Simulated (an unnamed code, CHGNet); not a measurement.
Lattice constant a (Å) of solids drawn from the class of tetrahedrally bonded semiconductors and semimetals, at two levels: the machine-learned potential CHGNet-r²SCAN (trained on r²SCAN data), and PBE (unnamed code, PAW).

```json
[
 {"solid": "3C-SiC", "CHGNet-r²SCAN": "4.354", "PBE": "4.380"},
 {"solid": "zinc-blende GaN (metastable phase)", "CHGNet-r²SCAN": "4.503", "PBE": "4.548"},
 {"solid": "zinc-blende ZnSe", "CHGNet-r²SCAN": "5.657", "PBE": "5.733"},
 {"solid": "zinc-blende BP", "CHGNet-r²SCAN": "4.532", "PBE": "4.548"},
 {"solid": "zinc-blende ZnS", "CHGNet-r²SCAN": "5.388", "PBE": "?"},
 {"solid": "zinc-blende AlN (metastable phase)", "CHGNet-r²SCAN": "4.367", "PBE": "?"},
 {"solid": "zinc-blende GaSb", "CHGNet-r²SCAN": "6.124", "PBE": "6.214"},
 {"solid": "zinc-blende HgTe", "CHGNet-r²SCAN": "6.587", "PBE": "6.650"},
 {"solid": "zinc-blende CdS (metastable phase)", "CHGNet-r²SCAN": "5.890", "PBE": "5.927"},
 {"solid": "zinc-blende GaAs", "CHGNet-r²SCAN": "5.667", "PBE": "5.745"}
]
```

Estimate the withheld PBE values from the other rows.

One way: carry over the typical ratio. The ratios PBE / CHGNet-r²SCAN of the other rows, in order: 1.0035, 1.0060, 1.0063, 1.0096, 1.0100, 1.0134, 1.0138, 1.0147; median 1.00980. Zinc-blende ZnS: 5.388 × 1.00980 = 5.441 Å; the run gives 5.443 Å. Zinc-blende AlN (metastable phase): 4.367 × 1.00980 = 4.410 Å; the run gives 4.403 Å. The ratios spread from 1.0035 to 1.0147, so such an estimate is rough.

Of 10 rows, PBE is the larger in 10 and the smaller in 0.

The unnamed code's runs of these crystals have no spin polarisation.

Spin–orbit coupling is left out, also for the solids with elements from indium on (zinc-blende GaSb, zinc-blende HgTe); its size isn't shown.

Caveats: the gap of the solid is closed in this run (PBE: zinc-blende GaSb). The unnamed code's density-functional and Hartree–Fock values are scalar-relativistic unless marked +SOC, with PAW data made under PBE.
